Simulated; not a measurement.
The gradient vanishes at this geometry of PH3 (point group D3h).

```xyz
4

P      0.0000     0.0000     0.0000
H      1.3759     0.0000     0.0000
H     -0.6880     1.1916     0.0000
H     -0.6880    -1.1916     0.0000
```
Charge 0, spin multiplicity 1.

Q: Is this stationary point a minimum or a saddle point for frozen-core MP2/def2-TZVP, restricted? Give the evidence from the Hessian.

A: First-order saddle, 1103i cm⁻¹. Harmonic wavenumbers (cm⁻¹): 1103i, 1048, 1048, 2659, 2739, 2739. The lowest imaginary mode moves mainly H2, H3, H4. Stepping along it and relaxing lowers the energy by 33.6 kcal/mol: the bonds are kept, in a shape that is pyramidal, angles summing to 281° (that point against this one: sorted bond angles differing by up to 26°), and the point group is then C3v (minimum).
